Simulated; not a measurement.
# How the surface energy of the (110) face (lowest termination tried) of zinc-blende ZnTe moves with the method

No measured value is used here.

Problem. Put these levels in order of the surface energy of the (110) face (lowest termination tried) that they give for zinc-blende ZnTe, smallest first: PBE, PBEsol, r²SCAN.

Solution. PBE (0.24 J/m²), r²SCAN (0.32 J/m²), PBEsol (0.33 J/m²)

Computed faces are unreconstructed. Each level is taken at its own relaxed cell. The program's density-functional and Hartree–Fock values are scalar-relativistic unless marked +SOC, with PAW data made under PBE.
